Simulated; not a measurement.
nanodot Si35H35(Y), monohydride site nearest the centre: computed trends

14 gas-phase species were relaxed and their properties computed with PBE0-D3(BJ)/def2-SVP // PBE-D3(BJ)/def2-SVP. The level after // gave the geometry.

Orbital energies are measured against the vacuum level. The electron affinity is E(N) − E(N + 1) at the parent's geometry.

A: nanodot Si35H35, monohydride site nearest the centre, radical (70 atoms, charge 0, multiplicity 2)
B: nanodot Si35H35(methyl), monohydride site nearest the centre (74 atoms, charge 0, multiplicity 1)
C: nanodot Si35H35(ethyl), monohydride site nearest the centre (77 atoms, charge 0, multiplicity 1)
D: nanodot Si35H35(isopropyl), monohydride site nearest the centre (80 atoms, charge 0, multiplicity 1)
E: nanodot Si35H35(n-butyl), monohydride site nearest the centre (83 atoms, charge 0, multiplicity 1)
F: nanodot Si35H35(tert-butyl), monohydride site nearest the centre (83 atoms, charge 0, multiplicity 1)
G: nanodot Si35H35(vinyl), monohydride site nearest the centre (75 atoms, charge 0, multiplicity 1)
H: nanodot Si35H35(allyl), monohydride site nearest the centre (78 atoms, charge 0, multiplicity 1)
I: nanodot Si35H35(benzyl), monohydride site nearest the centre (84 atoms, charge 0, multiplicity 1)
J: nanodot Si35H35(phenyl), monohydride site nearest the centre (81 atoms, charge 0, multiplicity 1)
K: nanodot Si35H35(trifluoromethyl), monohydride site nearest the centre (74 atoms, charge 0, multiplicity 1)
L: nanodot Si35H35(2,2,2-trifluoroethyl), monohydride site nearest the centre (77 atoms, charge 0, multiplicity 1)
M: nanodot Si35H35(cyclopentyl), monohydride site nearest the centre (84 atoms, charge 0, multiplicity 1)
N: nanodot Si35H35(but-3-enyl), monohydride site nearest the centre (81 atoms, charge 0, multiplicity 1)

```
species  HOMO (eV)  LUMO (eV)  HOMO–LUMO gap (eV)  vertical electron affinity (Delta-SCF) (eV)  dipole moment (D)
-------  ---------  ---------  ------------------  -------------------------------------------  -----------------
A                –          –                   –                                            –               0.07
B            -6.98      -1.77                5.21                                            –               0.89
C            -6.97      -1.77                5.20                                         0.95               1.13
D            -6.96      -1.77                5.20                                         0.96               1.28
E            -6.96      -1.75                5.21                                         0.94                  –
F            -6.96      -1.77                5.19                                         0.96               1.63
G            -6.94      -1.77                5.17                                         0.96               0.97
H            -6.90      -1.78                5.12                                         0.97                  –
I            -6.82      -1.76                5.06                                         0.96                  –
J            -6.89      -1.77                5.12                                         0.97               1.45
K            -7.10      -1.91                5.20                                         1.09               1.93
L            -7.06      -1.84                5.22                                         1.02               1.44
M            -6.95      -1.76                5.20                                         0.95                  –
N            -6.98      -1.78                5.20                                         0.97                  –
```

The HOMO runs from -7.10 eV (K) to -6.82 eV (I), a spread of 0.28 eV. The LUMO runs from -1.91 eV (K) to -1.75 eV (E), a spread of 0.16 eV. The HOMO–LUMO gap runs from 5.06 eV (I) to 5.22 eV (L), a spread of 0.16 eV. The vertical electron affinity (Delta-SCF) runs from 0.94 eV (E) to 1.09 eV (K), a spread of 0.15 eV. The dipole moment runs from 0.07 D (A) to 1.93 D (K), a spread of 1.86 D.

PBE-D3(BJ)/def2-SVP minus the first level at the same geometries, species by species (eV):

```json
[
 {"species": "A", "HOMO–LUMO gap": "–"},
 {"species": "B", "HOMO–LUMO gap": "-1.56"},
 {"species": "C", "HOMO–LUMO gap": "-1.56"},
 {"species": "D", "HOMO–LUMO gap": "-1.56"},
 {"species": "E", "HOMO–LUMO gap": "-1.56"},
 {"species": "F", "HOMO–LUMO gap": "-1.56"},
 {"species": "G", "HOMO–LUMO gap": "-1.56"},
 {"species": "H", "HOMO–LUMO gap": "-1.60"},
 {"species": "I", "HOMO–LUMO gap": "-1.55"},
 {"species": "J", "HOMO–LUMO gap": "-1.54"},
 {"species": "K", "HOMO–LUMO gap": "-1.55"},
 {"species": "L", "HOMO–LUMO gap": "-1.56"},
 {"species": "M", "HOMO–LUMO gap": "-1.56"},
 {"species": "N", "HOMO–LUMO gap": "-1.57"}
]
```

The mean shift of the HOMO–LUMO gap is -1.56 eV.

Derived quantity: electronic energy of homolysis of the Si–C bond between the nanodot and the group Y (relaxed doublet parts, no counterpoise, zero-point or spin–orbit term), in kcal/mol. Level 1: PBE0-D3(BJ)/def2-SVP // PBE-D3(BJ)/def2-SVP. Level 2: PBE-D3(BJ)/def2-SVP.

```
case                  level 1  level 2
--------------------  -------  -------
allyl                    65.2     64.2
benzyl                   71.0     68.9
tert-butyl               71.3     69.8
isopropyl                74.8     73.7
cyclopentyl              75.0     73.7
trifluoromethyl          77.6     77.7
ethyl                    77.9     77.3
but-3-enyl               79.5     78.8
n-butyl                  79.6     78.8
methyl                   81.9     81.8
2,2,2-trifluoroethyl     83.4     83.0
vinyl                    89.8     88.7
phenyl                   92.3     90.5
```

At level 1 the values run from 65.2 to 92.3 kcal/mol. Level 2 differs from level 1 by 1.0 kcal/mol on average, and the order of the cases changes. In def2-SVP the basis set superposition error makes bonds too strong.

Limits: lone species in the gas phase, one start for each with no search for lower structures at the DFT level, no frequency check at the DFT level, no zero-point, thermal or spin–orbit terms unless named.

Codes: unnamed code.
